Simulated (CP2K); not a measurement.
# PM3 run of [CF3]+ (SMILES F[C+](F)F)

What is the vertical ionisation energy of [CF3]+ at PM3? 

Program for the calculation: CP2K 2026.2.

2 further runs of the same task are left out: 1 that didn't finish, 1 set aside as unsound or not needed. Runs told in other sessions of the task aren't counted.

## 1. The structure to begin with

The species is [CF3]+ (4 atoms), meant as a singlet with charge +1. As SMILES, `F[C+](F)F`. Geometry: relaxed at PBE0-D4/def2-TZVP.

Bond lengths: F1–C2 1.230 Å, C2–F3 1.230 Å, C2–F4 1.230 Å. Angles: F1–C2–F3 120.0°, F1–C2–F4 120.0°, F3–C2–F4 120.0°.

## 2. A single-point energy at PM3

File molecule.xyz:

```xyz
4

F      0.698600    -0.114600     1.005400
C      0.000000     0.000000     0.000000
F     -0.609500    -0.973400    -0.439400
F     -0.089000     1.088000    -0.566000
```

File molecule.inp:

```
&GLOBAL
 PROJECT_NAME molecule
 RUN_TYPE ENERGY
 PRINT_LEVEL MEDIUM
&END GLOBAL

&FORCE_EVAL
 METHOD Quickstep
 &DFT
  CHARGE 1
  &QS
   METHOD PM3
   EPS_DEFAULT 1.0E-10
   &SE
    &COULOMB
     CUTOFF [angstrom] 50
     RC_RANGE [angstrom] 0
    &END COULOMB
    &EXCHANGE
     CUTOFF [angstrom] 50
     RC_RANGE [angstrom] 0
    &END EXCHANGE
   &END SE
  &END QS
  &POISSON
   PERIODIC NONE
   POISSON_SOLVER ANALYTIC
  &END POISSON
  &SCF
   SCF_GUESS ATOMIC
   EPS_SCF 1.0E-07
   MAX_SCF 100
   ADDED_MOS 2
   &DIAGONALIZATION
    ALGORITHM STANDARD
   &END DIAGONALIZATION
   &MIXING
    METHOD DIRECT_P_MIXING
    ALPHA 0.4
   &END MIXING
  &END SCF
  &PRINT
   &MOMENTS
    PERIODIC F
    REFERENCE COM
    MAX_MOMENT 1
   &END MOMENTS
   &MO ON
    ENERGIES T
    OCCUPATION_NUMBERS T
    NDIGITS 6
    &EACH
     QS_SCF 0
    &END EACH
    ADD_LAST NUMERIC
   &END MO
   &HIRSHFELD OFF
   &END HIRSHFELD
  &END PRINT
 &END DFT
 &SUBSYS
  &CELL
   ABC 17.3 18.1 17.6
   PERIODIC NONE
  &END CELL
  &TOPOLOGY
   COORD_FILE_NAME molecule.xyz
   COORD_FILE_FORMAT XYZ
   &CENTER_COORDINATES
   &END CENTER_COORDINATES
  &END TOPOLOGY
 &END SUBSYS
&END FORCE_EVAL
```

On the command line:

```
$ OMP_NUM_THREADS=1 cp2k.psmp -i molecule.inp -o molecule.out
```

The program printed:

```text
CP2K| version string:                                       CP2K version 2026.2
[...]
 GLOBAL| Method name                                                        CP2K
[...]
 GLOBAL| Run type                                                         ENERGY
[...]
                             - Atoms:                                          4
[...]
                             - Spherical basis functions:                     16
[...]
 Number of electrons:                                                         24
[...]
     1 P_Mix/Diag. 0.40E+00    0.0     0.55270638       -48.8057365996 -4.88E+01
[...]
    14 DIIS/Diag.  0.31E-07    0.0     0.00000004       -52.5132346441 -2.67E-12
  *** SCF run converged in    14 steps ***
  Core-core repulsion energy [eV]:                           1541.39013324415487
  Core Hamiltonian energy [eV]:                             -2417.86663591184015
  Two-electron integral energy [eV]:                        -1104.96256556419166
  Electronic energy [eV]:                                   -2970.34791869393621
  Total energy [eV]:                                        -1428.95778544978111
  Atomic reference energy [eV]:                              1433.64935877888138
  Heat of formation [kcal/mol]:                               108.19025973447158
[...]
 SE_DIPOLE| Moment [Debye]          0.00017499      -0.00002539      -0.00000530
 SE_DIPOLE| Derivative [a.u.]       0.00000000       0.00000000       0.00000000
 ENERGY| Total FORCE_EVAL ( QS ) energy [hartree]            -52.513234644091384
[...]
```

Run time: 0.21 s. Hardware: 1 thread of Arm Neoverse V2, shared host.

## 3. Doublet [CF3]2+

molecule.xyz is that of step 2.

File gas.inp:

```
&GLOBAL
    PROJECT_NAME gas
    RUN_TYPE ENERGY
    PRINT_LEVEL MEDIUM
&END GLOBAL
&FORCE_EVAL
    METHOD Quickstep
    &DFT
        CHARGE 2
        MULTIPLICITY 2
        LSD T
        &QS
            METHOD PM3
            EPS_DEFAULT 1.0E-10
            &SE
                &COULOMB
                    CUTOFF [angstrom] 50
                    RC_RANGE [angstrom] 0
                &END COULOMB
                &EXCHANGE
                    CUTOFF [angstrom] 50
                    RC_RANGE [angstrom] 0
                &END EXCHANGE
            &END SE
        &END QS
        # no periodic images
        &POISSON
            PERIODIC NONE
            POISSON_SOLVER ANALYTIC
        &END POISSON
        &SCF
            SCF_GUESS ATOMIC
            EPS_SCF 1.0E-07
            MAX_SCF 100
            ADDED_MOS 2
            &DIAGONALIZATION
                ALGORITHM STANDARD
            &END DIAGONALIZATION
            &MIXING
                METHOD DIRECT_P_MIXING
                ALPHA 0.4
            &END MIXING
        &END SCF
        &PRINT
            &MOMENTS
                PERIODIC F
                REFERENCE COM
                MAX_MOMENT 1
            &END MOMENTS
            &MO ON
                ENERGIES T
                OCCUPATION_NUMBERS T
                NDIGITS 6
                &EACH
                    QS_SCF 0
                &END EACH
                ADD_LAST NUMERIC
            &END MO
            &HIRSHFELD OFF
            &END HIRSHFELD
        &END PRINT
    &END DFT
    &SUBSYS
        # box in angstrom
        &CELL
            ABC [angstrom] 17.3 18.1 17.6
            PERIODIC NONE
        &END CELL
        &TOPOLOGY
            COORD_FILE_NAME molecule.xyz
            COORD_FILE_FORMAT XYZ
            &CENTER_COORDINATES
            &END CENTER_COORDINATES
        &END TOPOLOGY
    &END SUBSYS
&END FORCE_EVAL
```

On the command line:

```
$ OMP_NUM_THREADS=1 cp2k.psmp -i gas.inp -o gas.out
```

The program printed:

```text
CP2K| version string:                                       CP2K version 2026.2
[...]
 GLOBAL| Method name                                                        CP2K
[...]
 GLOBAL| Run type                                                         ENERGY
[...]
                             - Atoms:                                          4
[...]
                             - Spherical basis functions:                     16
[...]
 Number of electrons:                                                         12
[...]
     1 P_Mix/Diag. 0.40E+00    0.0     0.25159972       -47.8228461948 -4.78E+01
[...]
    46 DIIS/Diag.  0.20E-07    0.0     0.00000005       -51.5967799380  1.85E-10
  *** SCF run converged in    46 steps ***
  Core-core repulsion energy [eV]:                           1541.39013324415487
  Core Hamiltonian energy [eV]:                             -2324.00086438437756
  Two-electron integral energy [eV]:                        -1242.81810702763778
  Electronic energy [eV]:                                   -2945.40991789819645
  Total energy [eV]:                                        -1404.01978465404136
  Atomic reference energy [eV]:                              1433.64935877888138
  Heat of formation [kcal/mol]:                               683.27426548036283
[...]
 SE_DIPOLE| Moment [Debye]          0.00029521       0.00002925       0.00013774
 SE_DIPOLE| Derivative [a.u.]       0.00000000       0.00000000       0.00000000
 ENERGY| Total FORCE_EVAL ( QS ) energy [hartree]            -51.596779937958118
[...]
```

Run time: 0.26 s. Hardware: 1 thread of Arm Neoverse V2, shared host.

## 4. Results

At PM3:

```
                                            quantity           value
                        singlet [CF3]+: total energy    -52.51323 Eh
                         singlet [CF3]+: HOMO energy       -24.96 eV
                         singlet [CF3]+: LUMO energy        -9.09 eV
                       singlet [CF3]+: HOMO–LUMO gap        15.88 eV
                   singlet [CF3]+: heat of formation  108.2 kcal/mol
                       doublet [CF3]2+: total energy    -51.59678 Eh
 doublet [CF3]2+: HOMO energy (highest over α and β)       -31.00 eV
  doublet [CF3]2+: LUMO energy (lowest over α and β)       -24.77 eV
                  doublet [CF3]2+: heat of formation  683.3 kcal/mol
vertical ionisation energy (to the doublet dication)       24.938 eV
```

The vertical ionisation energy comes to 24.94 eV (2406 kJ/mol).
